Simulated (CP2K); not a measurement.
# C3H3FO (SMILES F/C=C1/CO1): GFN1-xTB

What is the vertical singlet–triplet gap of C3H3FO at GFN1-xTB? 

The results are computed with CP2K 2026.2.

2 further runs of the same task are left out: 1 that didn't finish, 1 set aside as unsound or not needed.

**1. The system as given**

The species is C3H3FO (8 atoms), meant as a singlet with charge 0. As SMILES, `F/C=C1/CO1`. The coordinates come from a GFN2-xTB relaxation.

Bond lengths: F1–C2 1.348 Å, C2–C3 1.308 Å, C3–C4 1.438 Å, C3–O5 1.343 Å, C4–O5 1.429 Å, C2–H6 1.077 Å, C4–H7 1.083 Å, C4–H8 1.083 Å. Some angles: F1–C2–C3 122.7°, C2–C3–C4 153.2°, C2–C3–O5 145.1°, C4–C3–O5 61.7°, C3–C4–O5 55.9°, C3–O5–C4 62.4°, F1–C2–H6 113.2°, C3–C2–H6 124.1°, C3–C4–H7 119.8°, C3–C4–H8 119.8°.

**2. Energy and forces at GFN1-xTB**

The input, gas.inp:

```
&GLOBAL
    PROJECT gas
    RUN_TYPE ENERGY_FORCE
    PRINT_LEVEL MEDIUM
&END GLOBAL
&FORCE_EVAL
    METHOD QS
    &DFT
        # Quickstep
        &QS
            METHOD XTB
            EPS_DEFAULT 1.0E-10
            &XTB
                GFN_TYPE 1
                CHECK_ATOMIC_CHARGES F
            &END XTB
        &END QS
        # cluster boundary conditions
        &POISSON
            PERIODIC NONE
            POISSON_SOLVER ANALYTIC
        &END POISSON
        # SCF settings
        &SCF
            SCF_GUESS ATOMIC
            EPS_SCF 1.0E-06
            MAX_SCF 150
            &DIAGONALIZATION
                ALGORITHM STANDARD
            &END DIAGONALIZATION
            &MIXING
                METHOD BROYDEN_MIXING
                ALPHA 0.4
                NBUFFER 8
            &END MIXING
        &END SCF
        # extra output
        &PRINT
            &MOMENTS
                PERIODIC F
                REFERENCE COM
                MAX_MOMENT 1
            &END MOMENTS
            &MO ON
                ENERGIES T
                OCCUPATION_NUMBERS T
                NDIGITS 6
                &EACH
                    QS_SCF 0
                &END EACH
                ADD_LAST NUMERIC
            &END MO
            &HIRSHFELD OFF
            &END HIRSHFELD
        &END PRINT
    &END DFT
    # atoms, cell and kinds
    &SUBSYS
        &CELL
            ABC 17.9 19.5 19.8
            PERIODIC NONE
        &END CELL
        &COORD
            UNIT bohr
            F      0.7087229     2.9068523     3.6459998
            C     -0.3863167     2.1226160     1.4841909
            C      0.2535257     0.0224499     0.3493915
            C      0.0500022    -1.8196173    -1.6375611
            O      1.7741505    -2.0086088     0.4317079
            H     -1.8201842     3.3971040     0.8048533
            H      0.9077677    -1.4504026    -3.4589736
            H     -1.4876869    -3.1704124    -1.6195898
        &END COORD
        &TOPOLOGY
            &CENTER_COORDINATES
            &END CENTER_COORDINATES
        &END TOPOLOGY
    &END SUBSYS
    # extra output
    &PRINT
        &FORCES ON
        &END FORCES
    &END PRINT
&END FORCE_EVAL
```

On the command line:

```bash
$ OMP_NUM_THREADS=1 cp2k.psmp -i gas.inp -o gas.out
```

Log:

```text
CP2K| version string:                                       CP2K version 2026.2
[...]
 GLOBAL| Method name                                                        CP2K
[...]
 GLOBAL| Run type                                                   ENERGY_FORCE
[...]
                             - Atoms:                                          8
[...]
                             - Spherical basis functions:                     26
[...]
 Number of electrons:                                                         28
[...]
     1 NoMix/Diag. 0.40E+00    0.0     0.84471318       -17.5567863848 -1.76E+01
[...]
    56 Broy./Diag. 0.40E+00    0.0     0.00000068       -17.7178740383  4.96E-07
  *** SCF run converged in    56 steps ***
[...]
 TB_DIPOLE| Moment [Debye]         -2.46753454       0.13536831      -3.09002279
 TB_DIPOLE| Derivative [a.u.]       0.00000000       0.00000000       0.00000000
[...]
 ENERGY| Total FORCE_EVAL ( QS ) energy [hartree]            -17.717873985027335
 FORCES| Atomic forces [hartree/bohr]
 FORCES|   Atom     x               y               z               |f|
 FORCES|      1 -1.21212822E-03 -1.53388227E-03 -3.02677348E-03   3.60324955E-03
 FORCES|      2  3.51279741E-03  2.59232994E-04  4.74992308E-03   5.91343527E-03
 FORCES|      3 -3.80094211E-03  3.96743868E-03 -1.15235222E-03   5.61387979E-03
 FORCES|      4  1.78728253E-03  1.62274140E-03  3.77997560E-03   4.48507347E-03
 FORCES|      5  9.61149517E-04 -3.10144016E-03 -1.65621844E-03   3.64496900E-03
 FORCES|      6 -1.67784762E-03  1.78410704E-03 -4.70944335E-04   2.49399261E-03
 FORCES|      7  1.43851972E-03 -6.40124305E-04 -2.03784416E-03   2.57524890E-03
 FORCES|      8 -1.00883123E-03 -2.35807338E-03 -1.85766044E-04   2.57152864E-03
 FORCES| Sum     4.43005008E-16 -1.26634814E-16 -9.70903045E-17
 FORCES| Total atomic force                                       4.70867646E-16
[...]
```

It took 0.61 s on 1 thread of Arm Neoverse N1, shared host; peak memory 0.15 GiB.

**3. The triplet**

The input, qs.inp:

```
&global
   project_name qs
   run_type ENERGY_FORCE
   print_level MEDIUM
&end global

&force_eval
   method Quickstep
   &dft
      multiplicity 3
      unrestricted_kohn_sham T
      &qs
         method XTB
         eps_default 1.0E-10
         &xtb
            gfn_type 1
            check_atomic_charges F
         &end xtb
      &end qs
      &poisson
         periodic NONE
         poisson_solver ANALYTIC
      &end poisson
      &scf
         scf_guess ATOMIC
         eps_scf 1.0E-06
         max_scf 100
         &diagonalization
            algorithm STANDARD
         &end diagonalization
         &mixing
            method DIRECT_P_MIXING
            alpha 0.4
         &end mixing
      &end scf
      &print
         &moments
            periodic F
            reference COM
            max_moment 1
         &end moments
         &mo ON
            energies T
            occupation_numbers T
            ndigits 6
            &each
               qs_scf 0
            &end each
            add_last NUMERIC
         &end mo
         &hirshfeld OFF
         &end hirshfeld
      &end print
   &end dft
   &subsys
      &cell
         abc 17.9 19.5 19.8
         periodic NONE
      &end cell
      &coord
         UNIT bohr
         F      0.7087229     2.9068523     3.6459998
         C     -0.3863167     2.1226160     1.4841909
         C      0.2535257     0.0224499     0.3493915
         C      0.0500022    -1.8196173    -1.6375611
         O      1.7741505    -2.0086088     0.4317079
         H     -1.8201842     3.3971040     0.8048533
         H      0.9077677    -1.4504026    -3.4589736
         H     -1.4876869    -3.1704124    -1.6195898
      &end coord
      &topology
         &center_coordinates
         &end center_coordinates
      &end topology
   &end subsys
   &print
      &forces ON
      &end forces
   &end print
&end force_eval
```

On the command line:

```bash
$ OMP_NUM_THREADS=1 cp2k.psmp -i qs.inp > qs.out 2>&1
```

Log:

```text
CP2K| version string:                                       CP2K version 2026.2
[...]
 GLOBAL| Method name                                                        CP2K
[...]
 GLOBAL| Run type                                                   ENERGY_FORCE
[...]
                             - Atoms:                                          8
[...]
                             - Spherical basis functions:                     26
[...]
 Number of electrons:                                                         15
[...]
     1 P_Mix/Diag. 0.40E+00    0.0     0.53637246       -17.3505860009 -1.74E+01
[...]
    12 DIIS/Diag.  0.54E-06    0.0     0.00000088       -17.5147185724 -5.75E-11
  *** SCF run converged in    12 steps ***
[...]
 TB_DIPOLE| Moment [Debye]         -2.25559398       0.38530701      -2.57936025
 TB_DIPOLE| Derivative [a.u.]       0.00000000       0.00000000       0.00000000
[...]
 ENERGY| Total FORCE_EVAL ( QS ) energy [hartree]            -17.514718572416811
 FORCES| Atomic forces [hartree/bohr]
 FORCES|   Atom     x               y               z               |f|
 FORCES|      1  9.42897537E-04 -4.24662112E-03 -2.69957958E-03   5.11962661E-03
 FORCES|      2 -5.65040162E-02  1.88241473E-01  1.03017783E-01   2.21901374E-01
 FORCES|      3  4.02288260E-02 -1.65202294E-01 -1.02790061E-01   1.98685563E-01
 FORCES|      4 -2.65240642E-03  7.86423484E-03  4.02954845E-03   9.22598017E-03
 FORCES|      5  1.79200372E-02 -2.04147435E-02  4.23675501E-03   2.74925368E-02
 FORCES|      6 -1.22890393E-03  1.96382178E-03  1.44066284E-04   2.32111093E-03
 FORCES|      7  2.55844246E-03 -2.72589142E-03 -4.42488693E-03   5.79273133E-03
 FORCES|      8 -1.26487665E-03 -5.47997935E-03 -1.51362531E-03   5.82418649E-03
 FORCES| Sum     3.16153353E-16 -1.89952221E-16 -9.82287168E-17
 FORCES| Total atomic force                                       3.81685302E-16
[...]
```

Wall time 0.57 s (1 thread of Arm Neoverse N1, shared host); peak memory 0.15 GiB.

**4. What came out**

Level: GFN1-xTB.

| quantity | value |
| --- | --- |
| singlet: total energy | -17.71787 Eh |
| singlet: dipole moment (from atomic charges alone) | 3.96 D |
| singlet: HOMO energy | -11.83 eV |
| singlet: dispersion energy | -4.84 kJ/mol |
| singlet: largest force on an atom | 0.304 eV/Å |
| triplet: total energy | -17.51472 Eh |
| triplet: dipole moment (from atomic charges alone) | 3.45 D |
| triplet: HOMO energy (highest over α and β) | -6.19 eV |
| triplet: dispersion energy | -4.84 kJ/mol |
| triplet: largest force on an atom | 11.411 eV/Å |
| vertical energy of the triplet above the singlet | 5.528 eV |

**Reading.** The method runs without spin polarisation, so open shells lack the exchange term that lowers high spin: such gaps come out too high and can have the wrong sign. The largest force (singlet) is 0.30 eV/Å: the shape isn't a stationary point for this species at this level. At this shape the triplet lies 5.53 eV (533 kJ/mol) above the singlet. The dipole (singlet) comes from point charges on the atoms alone, without atomic dipoles, so it is partial. The dipole (triplet) comes from point charges on the atoms alone, without atomic dipoles, so it is partial.
